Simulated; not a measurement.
How the band gap of antifluorite Na2Se moves with the method

No measured gap is used here.

LDA and r²SCAN+rVV10 are each at their own relaxed cell (LDA 24.44, r²SCAN+rVV10 25.64 Å³/atom), the G0W0 levels at measured cells.

**Question.** Put these levels in order of the band gap that they give for antifluorite Na2Se, smallest first: G0W0@PBEsol, G0W0@PBEsol+SOC, G0W0@r²SCAN, LDA, r²SCAN+rVV10.

**Answer.** LDA (2.04 eV), r²SCAN+rVV10 (2.63 eV), G0W0@PBEsol+SOC (3.49 eV), G0W0@PBEsol (3.61 eV), G0W0@r²SCAN (4.01 eV)

Computed values are for a static lattice. Spin–orbit coupling is included only where a level's name says +SOC; with heavier elements it mostly lowers gaps and can invert bands.  A ± on a computed value is a rough bar: the spread of its extrapolation, a floor set from checks against published values, or a statistical error. G0W0@PBEsol+SOC: spin–orbit coupling enters as the shift of the gap found with a semilocal functional. Values are at the measured cell; r²SCAN+rVV10 at the level's own relaxed cell; LDA at the level's own relaxed cell. Cutoffs differ between the levels. The program's density-functional and Hartree–Fock values are scalar-relativistic unless marked +SOC, with PAW data made under PBE.
